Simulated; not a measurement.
Reaction (substitution at a C–Cl bond): `C=C(Cl)OC` + NH₃ → `C=C(N)OC` + HCl

Gas-phase electronic energies from the program, PBE0-D4/def2-TZVP geometries. CCSD(T)/CBS is the MP2 limit (def2-TZVPP, def2-QZVPP) plus CCSD(T) − MP2 in def2-TZVPP, frozen cores. This one scheme is used for every species. Each species was taken in one conformer, which may not be the lowest.

```tsv
species	CCSD(T)/CBS(def2) energy (Eh)
`C=C(Cl)OC`	-652.07347
NH₃	-56.50880
`C=C(N)OC`	-248.21235
HCl	-460.38127
```

Task: Work out ΔE.

Result: ΔE = (-248.21235) + (-460.38127) − (-652.07347) − (-56.50880) = -0.01135 Eh = -29.8 kJ/mol.

Largest T1 diagnostic among the species: 0.012.

In def2-TZVPP, CCSD(T) changes the Hartree–Fock value by +12.5 kJ/mol (the triples alone add +3.4 kJ/mol) and MP2 changes it by +14.0 kJ/mol. From PBE to PBE0 (25 % exact exchange), in def2-TZVPP and without D4, ΔE moves by −7.0 kJ/mol.

Wall times of runs on species here: CCSD(T)/def2-TZVPP single point (4 runs), 0.25 s to 4.1 min each. They ran on 2 to 4 threads of various AMD EPYC and Arm Neoverse processors (where recorded). Some shared hosts; development build.
